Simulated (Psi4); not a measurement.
**wB97X-V/def2-SVP run of C2F3N (trifluoromethylisocyanide)**

What is the vertical ionisation energy of C2F3N (trifluoromethylisocyanide) at wB97X-V/def2-SVP? 

Program for the calculation: Psi4 1.11.

**1. The system as given**

C2F3N has 6 atoms, charge 0, and is taken as a singlet. SMILES: `[C-]#[N+]C(F)(F)F`. The shape is that of a PBE0-D4/def2-TZVP optimisation.

Bond lengths: C1–N2 1.169 Å, N2–C3 1.402 Å, C3–F4 1.323 Å, C3–F5 1.323 Å, C3–F6 1.323 Å. Angles: C1–N2–C3 180.0°, N2–C3–F4 110.1°, N2–C3–F5 110.1°, N2–C3–F6 110.1°, F4–C3–F5 108.8°, F4–C3–F6 108.8°, F5–C3–F6 108.8°.

**2. The energy at wB97X-V/def2-SVP**

The input, input.inp:

```
memory 2200 mb

molecule system {
  0 1
  C      1.60224209    -3.28540225     1.71218636
  N      0.72559814    -1.48685541     0.77529794
  C     -0.32616673     0.66886856    -0.34854109
  F     -2.43991989     0.06999546    -1.54281020
  F      1.28083747     1.65067577    -1.99364216
  F     -0.84259108     2.38271788     1.39750916
  units bohr
  symmetry c1
}

set basis def2-SVP
set puream true
set e_convergence 1e-09
set d_convergence 1e-08
set scf_type pk
set dft_radial_points 99
set dft_spherical_points 590

E, wfn = energy('wb97x-v', return_wfn=True)
print_variables()
```

The run is started by

```console
$ psi4 -i input.inp -o input.out -n 1
```

input.out, cut to the lines that bear on the results:

```text
[...]
  Running in c1 symmetry.
[...]
  Nuclear repulsion =  237.787180708941150
[...]
  Multiplicity = 1
[...]
  Nalpha       = 23
  Nbeta        = 23
[...]
    Number of basis functions: 84
[...]
   @RKS iter   1:  -429.84775317026242   -4.72471e-01   6.95905e-03 ADIIS/DIIS
[...]
   @RKS iter  10:  -429.97594780200797   -3.89377e-11   8.89914e-09 DIIS
[...]
    Orbital Energies [Eh]
    ---------------------
    Doubly Occupied:
       1A    -24.836939     2A    -24.836878     3A    -24.836870
       4A    -14.499069     5A    -10.618643     6A    -10.377756
       7A     -1.485844     8A     -1.382771     9A     -1.382767
      10A     -1.130492    11A     -0.925036    12A     -0.806636
      13A     -0.760729    14A     -0.760728    15A     -0.624348
      16A     -0.624339    17A     -0.600449    18A     -0.589276
      19A     -0.589274    20A     -0.558087    21A     -0.517333
      22A     -0.517327    23A     -0.456549
[...]
  @RKS Final Energy:  -429.97594780200797
   => Energetics <=
    Nuclear Repulsion Energy =            237.7871807089411504
    One-Electron Energy =               -1064.4752802314037581
    Two-Electron Energy =                 431.6157584696618414
    DFT Exchange-Correlation Energy =     -35.0909025386520597
    Empirical Dispersion Energy =           0.0000000000000000
    VV10 Nonlocal Energy =                  0.1872957894448642
    Total Energy =                       -429.9759478020079655
[...]
 Multipole Moments:
 ------------------------------------------------------------------------------------
     Multipole            Electronic (a.u.)      Nuclear  (a.u.)        Total (a.u.)
 ------------------------------------------------------------------------------------
 L = 1.  Multiply by 2.5417464519 to convert [e a0] to [Debye]
 Dipole X            :         -0.9659052            0.7999949           -0.1659104
 Dipole Y            :          1.9803512           -1.6399547            0.3403965
 Dipole Z            :         -1.0321508            0.8548547           -0.1772961
 Magnitude           :                                                    0.4181267
[...]
```

It took 66 s on 1 thread of Intel Xeon Platinum 8375C at 2.90GHz (Ice Lake), shared host; peak memory 1 GiB.

**3. The doublet cation, same level**

The input, c2f3n.inp:

```
memory 2200 MB

molecule system {
  1 2
  C      0.847870    -1.738560     0.906050
  N      0.383970    -0.786810     0.410270
  C     -0.172600     0.353950    -0.184440
  F     -1.291150     0.037040    -0.816420
  F      0.677790     0.873500    -1.054990
  F     -0.445880     1.260880     0.739530
  symmetry c1
  no_reorient
  no_com
}

set reference uks
set puream true
set e_convergence 1e-09
set d_convergence 1e-08
set scf_type pk
set dft_radial_points 99
set dft_spherical_points 590
set maxiter 100

energy('wb97x-v/def2-SVP')
```

The run is started by

```console
$ psi4 -i c2f3n.inp -o c2f3n.out -n 1
```

c2f3n.out, cut to the lines that bear on the results:

```text
[...]
  Running in c1 symmetry.
[...]
  Nuclear repulsion =  237.787180612646182
[...]
  Multiplicity = 2
[...]
  Nalpha       = 23
  Nbeta        = 22
[...]
    Number of basis functions: 84
[...]
   @UKS iter   1:  -429.34741226445777    2.78695e-02   7.35758e-03 DIIS/ADIIS
[...]
   @UKS iter  15:  -429.50686267766901   -1.19371e-12   3.26877e-09 DIIS
[...]
   @S^2 Observed:                7.790453970E-01
[...]
    Orbital Energies [Eh]
    ---------------------
    Alpha Occupied:
       1A    -25.036600     2A    -25.036537     3A    -25.036537
       4A    -14.854612     5A    -10.840348     6A    -10.813871
       7A     -1.688055     8A     -1.580748     9A     -1.580744
      10A     -1.453771    11A     -1.211041    12A     -1.009421
      13A     -0.963446    14A     -0.963445    15A     -0.919948
      16A     -0.860302    17A     -0.860295    18A     -0.808806
      19A     -0.808806    20A     -0.802468    21A     -0.769411
      22A     -0.769409    23A     -0.749246
    Alpha Virtual:
      24A     -0.277523    25A     -0.277520    26A      0.007586
[...]
  @UKS Final Energy:  -429.50686267766901
   => Energetics <=
    Nuclear Repulsion Energy =            237.7871806126461820
    One-Electron Energy =               -1053.2197984304245892
    Two-Electron Energy =                 420.6246571700717709
    DFT Exchange-Correlation Energy =     -34.8832303114290951
    Empirical Dispersion Energy =           0.0000000000000000
    VV10 Nonlocal Energy =                  0.1843282814667772
    Total Energy =                       -429.5068626776690053
[...]
 Multipole Moments:
 ------------------------------------------------------------------------------------
     Multipole            Electronic (a.u.)      Nuclear  (a.u.)        Total (a.u.)
 ------------------------------------------------------------------------------------
 L = 1.  Multiply by 2.5417464519 to convert [e a0] to [Debye]
 Dipole X            :          6.4049285           -5.2794224            1.1255061
 Dipole Y            :        -13.1309140           10.8233119           -2.3076021
 Dipole Z            :          6.8442621           -5.6415317            1.2027305
 Magnitude           :                                                    2.8351988
[...]
```

Run time: 98 s. Hardware: 1 thread of Intel Xeon Platinum 8375C at 2.90GHz (Ice Lake), shared host; peak memory 1 GiB.

**4. Outcome**

Level: wB97X-V/def2-SVP.

| quantity | value |
| --- | --- |
| singlet C2F3N: total energy | -429.97595 Eh |
| singlet C2F3N: dipole moment | 1.06 D |
| singlet C2F3N: HOMO energy | -12.42 eV |
| singlet C2F3N: LUMO energy | 1.82 eV |
| singlet C2F3N: HOMO–LUMO gap | 14.24 eV |
| doublet cation: total energy | -429.50686 Eh |
| doublet cation: HOMO energy (highest over α and β) | -20.39 eV |
| doublet cation: LUMO energy (lowest over α and β) | -13.01 eV |
| doublet cation: ⟨S²⟩ | 0.779 |
| vertical ionisation energy (to the doublet cation) | 12.764 eV |

In words: Removing an electron at fixed nuclei costs 12.76 eV (294 kcal/mol). −ε(HOMO) before ionisation, 12.42 eV, is 0.34 eV below this ionisation energy.
